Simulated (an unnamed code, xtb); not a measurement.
# Two isomers of C4H7O−

Structure a: `C=C([O-])CC`, a singlet. Structure b: `C/C=C(/C)[O-]`, a singlet. Both are isolated ions in the gas phase, relaxed with PBE-D3(BJ)/def2-SVPD; each stands in its lowest conformer found.

Task: Estimate E(b) − E(a) at the level CCSD(T)/def2-SVPD + ΔMP2/def2-TZVPPD.

Result: Too close to call at this level: CCSD(T)/def2-SVPD + ΔMP2/def2-TZVPPD gives E(b) − E(a) = +0.018 eV.

The same difference at several levels:

| level | geometry | E(b) − E(a) (eV) | departure from the last row (eV) | job, with rough time for the two |
| --- | --- | --- | --- | --- |
| GFN2-xTB | GFN2-xTB | −0.080 | −0.098 | optimisation |
| HF/STO-3G | GFN2-xTB | −0.170 | −0.188 | single point, 0.2 s |
| r2SCAN-D4/def2-SVPD | GFN2-xTB | −0.067 | −0.085 | single point, 3.4 s |
| PBE-D3(BJ)/def2-SVPD | PBE-D3(BJ)/def2-SVPD | −0.052 | −0.070 | optimisation, 18 s |
| HF/def2-SVPD | PBE-D3(BJ)/def2-SVPD | +0.015 | −0.003 | part of the CCSD(T) run |
| MP2/def2-SVPD | PBE-D3(BJ)/def2-SVPD | −0.001 | −0.020 | part of the CCSD(T) run |
| CCSD(T)/def2-SVPD | PBE-D3(BJ)/def2-SVPD | +0.006 | −0.012 | single point |
| CCSD(T)/def2-SVPD + ΔMP2/def2-TZVPPD | PBE-D3(BJ)/def2-SVPD | +0.018 |  | single point, 63 s |

As drawn, both hold the same kinds of bond in the same numbers. Structure a has 1 methyl group, b 2.

The largest departure from CCSD(T)/def2-SVPD + ΔMP2/def2-TZVPPD is that of HF/STO-3G, 0.188 eV. The last row adds to CCSD(T) the change of the MP2 difference between the two basis sets, here +0.012 eV.

With thermal terms from frequencies at re-optimised GFN2-xTB minima (ideal gas, soft modes damped towards free rotors, one conformer each, 298.15 K, 1 atm): on the last row, ΔE + ΔZPE = −0.002, ΔH = +0.008, ΔG = −0.016 eV.

The correlated steps freeze 5 core orbitals. Codes used: unnamed code, xtb 6.7.1; the last row on 4 threads of Arm Neoverse V1 on a shared host.
